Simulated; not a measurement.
Input file for the program: R-CAM-B3LYP/def2-TZVPPD on C2H4 (SMILES C=C). Files ending in .json are basis or fitting sets from the Basis Set Exchange.

Input:
```yaml
crystal:
  periodic: [false, false, false]
  atoms:
    - {symbol: C, position_ang: [-0.25090016, 0.35264647, -0.24717790]}
    - {symbol: C, position_ang: [0.45170415, -0.72773257, 0.05810753]}
    - {symbol: H, position_ang: [-0.45368096, 0.62767417, -1.27524542]}
    - {symbol: H, position_ang: [-0.65277910, 1.00820088, 0.51588337]}
    - {symbol: H, position_ang: [0.65674199, -1.00549288, 1.08491109]}
    - {symbol: H, position_ang: [0.85248910, -1.38091258, -0.70766871]}
basis:
  gaussian:
    orbitals: def2-TZVPPD.json
hamiltonian:
  xc: {name: CAM-B3LYP}
scf: {lower_state_search: off}
```

Task: What total energy does the run end on?

Result: -78.5695 hartree.
